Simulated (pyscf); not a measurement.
F–C(F)(SiH₃)–O–SiH₃ + HF → F–SiH₃ + F–CH(F)–O–SiH₃ (four-centre exchange; singlet surface; C–Si, F–H broken, F–Si, C–H formed). Single points on ωB97X-D3(BJ)/def2-SVP structures (PySCF, gas phase). Energies in kJ/mol from the separated reactants.

```
level                   barrier  reaction energy
----------------------  -------  ---------------
ωB97X-D3(BJ)/def2-TZVP    182.8           -158.0
PBE/def2-TZVP               [?]              [?]
r²SCAN/def2-TZVP          160.9           -164.5
M06-2X/def2-TZVP            [?]           -168.7
ωB97M-D3(BJ)/def2-TZVP    175.8           -162.9
HF/def2-TZVP              264.2           -194.7
```

Fill in the missing entries.


- PBE/def2-TZVP, barrier: 152.6
- PBE/def2-TZVP, reaction energy: -154.6
- M06-2X/def2-TZVP, barrier: 178.1

The functionals in the table span 30.2 kJ/mol in this barrier, from PBE to ωB97X-D3(BJ). On the reactant side the descent ends in a complex, 27.0 kJ/mol under the separated species and 209.8 kJ/mol under the saddle at ωB97X-D3(BJ)/def2-TZVP. The same reactants have a lower exit, to HO–C(F)(F)–SiH₃ + F–SiH₃ (barrier +87.6 kJ/mol at ωB97M-D3(BJ), against +175.8 kJ/mol here). F–C(F)(SiH₃)–O–SiH₃ lies 331.8 kJ/mol over its isomer F–CH₂–SiH₂–O–SiH₂–F (electronic energy, ωB97M-D3(BJ)). This is the saddle that the search found; another between the same sides may lie lower.
